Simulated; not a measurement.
**Which is lower?**

Two relaxed structures of C2H2NS (charge +1), singlet (PBE0-D4/def2-TZVP; forces vanish, vibrations not checked).

A:

N1  (-0.731, 0.491, -0.159)
C2  (0.315, -0.207, 0.083)
C3  (1.287, -0.581, 1.081)
S4  (1.444, -1.266, -0.516)
H5  (-1.137, 1.058, 0.580)
H6  (-1.179, 0.504, -1.069)
(Å)

B:

```json
{"atom": "N1", "x (Å)": "-0.9353", "y (Å)": "0.7914", "z (Å)": "0.2855"}
{"atom": "C2", "x (Å)": "-0.0423", "y (Å)": "0.0372", "z (Å)": "0.0562"}
{"atom": "C3", "x (Å)": "0.9304", "y (Å)": "-0.7894", "z (Å)": "-0.2058"}
{"atom": "S4", "x (Å)": "1.6528", "y (Å)": "-1.7580", "z (Å)": "-1.2188"}
{"atom": "H5", "x (Å)": "-1.1317", "y (Å)": "1.3069", "z (Å)": "1.1427"}
{"atom": "H6", "x (Å)": "2.6915", "y (Å)": "-2.1832", "z (Å)": "-0.4424"}
```

Basis: def2-TZVPP; cores frozen in the correlated methods. B3LYP uses VWN-RPA correlation.

Q: Which structure is lower at CCSD(T), and by how much? (To be estimated.)

A: The calculation gives: B, by 0.160 eV (electronic energy, against the other). By their contacts, A is C₂H₂NS ([NH2][C]1[C][S]1), total charge +1 and B is C₂H₂NS ([NH][C][C][SH]), total charge +1.

All methods give the same order:

```
   method  E(B) − E(A) (eV)
   PBE-D4            -0.364
r2SCAN-D4            -0.334
  PBE0-D4            -0.188
 B3LYP-D4            -0.438
  wB97M-V            -0.140
       HF            -0.117
      MP2            -0.104
     CCSD            -0.153
  CCSD(T)            -0.160
```

The T1 diagnostic stays at or below 0.023. The restricted Hartree–Fock reference is unstable towards an unrestricted one at one or more of these structures.

Labels in which every atom is bracketed show which atoms are joined, not bond orders.

For scale, one of the runs: CCSD(T)/def2-TZVPP, 163 basis functions, launched by `dft run in.yaml --threads 2 --pin off --events-out ev --progress --plain --max-ram 4352MiB`. Hardware: 2 CPU threads of an Arm Neoverse V1, shared host. Wall time 35 s; peak host memory 1.2 GiB.
